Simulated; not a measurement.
`C/C(F)=C/CF` + H–F → `C/C(F)=C\F` + `CF`  (substitution at a C–C bond)

Computed with an electronic-structure code on PBE0-D4/def2-TZVP structures; ΔE is electronic, products minus reactants. CCSD(T)/CBS adds triple-zeta CCSD(T) − MP2 to the extrapolated MP2 energy (def2 sets, frozen cores). This one scheme is used for every species. Double bonds are as drawn, so ΔE can hold a change between cis and trans. One conformer a species, not always the lowest.

`C/C(F)=C/CF`:

Cartesian coordinates in Å:
```
C -0.737 1.815 0.135
C -0.036 0.577 -0.270
F 0.681 0.752 -1.396
C -0.052 -0.606 0.327
C 0.686 -1.800 -0.149
F 1.590 -2.221 0.820
H -1.304 1.653 1.051
H -0.015 2.619 0.300
H -1.420 2.142 -0.654
H -0.643 -0.703 1.230
H 1.245 -1.588 -1.062
H 0.007 -2.640 -0.331
```

H–F:

Z-matrix (Å, degrees):
```
F
H 1 0.920
```

`C/C(F)=C\F`:

Cartesian coordinates in Å:
```
C -0.968 -0.561 -0.254
C 0.000 0.503 0.072
F -0.533 1.736 0.152
C 1.301 0.393 0.290
F 1.909 -0.799 0.229
H -0.466 -1.527 -0.300
H -1.444 -0.361 -1.218
H -1.755 -0.605 0.504
H 1.955 1.221 0.526
```

`CF`:

Cartesian coordinates in Å:
```
C 0.049 -0.020 -0.030
F -1.067 0.425 0.642
H 0.134 0.518 -0.977
H -0.051 -1.091 -0.219
H 0.934 0.168 0.584
```

| species | CCSD/CBS(def2) energy (Eh) |
| --- | --- |
| `C/C(F)=C/CF` | -355.33265 |
| H–F | -100.38944 |
| `C/C(F)=C\F` | -316.07087 |
| `CF` | -139.62164 |

Q: Work out ΔE.

A: ΔE = (-316.07087) + (-139.62164) − (-355.33265) − (-100.38944) = 0.02958 Eh = +77.7 kJ/mol. CCSD(T)/CBS gives +79.4 kJ/mol.

Largest T1 diagnostic among the species: 0.012.

The D4 term adds +6.1 kJ/mol with B3LYP and +3.4 kJ/mol with PBE0; it sums over pairs of atoms, weighted by their polarisabilities, and B3LYP, whose exchange is more repulsive, gets the larger term. From PBE to PBE0 (25 % exact exchange), in def2-TZVPP and without D4, ΔE moves by +4.9 kJ/mol. Leaving LDA and LC-ωPBE aside and taking each functional with its dispersion term where it has one, the values, not all of them listed here, spread over 16.4 kJ/mol, from BLYP-D4 to PBE-QIDH. LDA lies +8.0 kJ/mol from PBE without D4.

B3LYP here is the variant with VWN-RPA as its local correlation; programs differ in this.

Wall-clock times of runs on species here (2 to 12 atoms): BLYP-D4/def2-TZVPP single point (4 runs), 0.15 to 2.1 s each on 2 to 4 threads; PBE0-D4/def2-TZVPP single point (4 runs), 0.15 to 3 s each on 2 to 4 threads; LC-wPBE/def2-TZVPP single point, 2.6 s on 4 threads; PBE0-D4/def2-TZVP relaxation (4 runs), 0.76 to 36 s each on 2 to 4 threads; CCSD(T)/def2-TZVPP single point (4 runs), 0.25 s to 5.3 min each on 2 to 4 threads; PBE0-D4/def2-TZVP vibrational analysis (4 runs), 1.2 s to 2.8 min each on 2 to 4 threads. The processor was Arm Neoverse V1 (where recorded). Some hosts were shared with other jobs. The program was a development build.
